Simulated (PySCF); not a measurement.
Compound: 1-isocyanoprop-2-yne, C₄H₃N.
Structure used (PBE0-D3(BJ)/def2-TZVP), in Å, numbered top down from 1:
```xyz
8
C4H3N angstrom
C      2.6478   -0.0773    0.3895
N      1.5307   -0.3697    0.2356
C      0.1768   -0.7428    0.0496
C     -0.7098    0.4025   -0.0955
C     -1.4542    1.3324   -0.2172
H     -0.1362   -1.3491    0.9050
H      0.1113   -1.3783   -0.8387
H     -2.1112    2.1632   -0.3251
```

Level: wB97X-D/pcSseg-2 in PySCF, non-relativistic, on one gas-phase PBE0-D3(BJ)/def2-TZVP geometry that isn't relaxed in the solvent. The solvent is an IEF-PCM continuum (Bondi radii, 1.10 Å for H, scaled by 1.2). Only the electrostatic response of the medium enters.

Gas phase at wB97X-D/pcSseg-2: HOMO -10.39 eV, LUMO 1.72 eV, dipole 3.63 D.

Question: What does the continuum do to the energy, the frontier levels and the dipole at wB97X-D/pcSseg-2 in chloroform?

Answer: 
```json
{"solvent": "chloroform", "ε": "4.711", "E(solvent) − E(gas) (kJ/mol)": "-20.90", "polarisation term (kJ/mol)": "-23.75", "distortion of the solute (kJ/mol)": "2.85", "HOMO (eV)": "-10.22", "LUMO (eV)": "1.84", "dipole (D)": "4.29"}
```

The first energy column is the sum of the next two and covers electrostatics alone.

Question: Which radius a makes the point-dipole formula ΔE = −[(ε − 1)/(2ε + 1)]·μ²/a³ give the value in chloroform, with the gas-phase dipole?

Answer: μ = 1.427 au and |ΔE| = 0.00796 Eh give a = 2.38 Å; the farthest nucleus lies 3.05 Å from the centroid of the nuclei, so such a sphere wouldn't even hold the nuclei. The formula assumes a rigid point dipole at the centre of a sphere.

Question: Give the dipole vector in the frame of the coordinates (D, pointing from negative to positive charge), gas and chloroform.

Answer: Gas (-3.44, -1.04, -0.47), solvent (-4.04, -1.34, -0.55). Its length changes by +18 % and its direction by 2°.

wB97X-D is run here without its empirical dispersion term; that term would change no orbital, density or response property at a fixed geometry.

Cost: two timed runs behind this (wB97X-D/pcSseg-2 NMR shielding; inputs of 8 atoms) took 18 s of wall time each, on one thread of Arm Neoverse V1. The hosts were shared, so the times are rough.
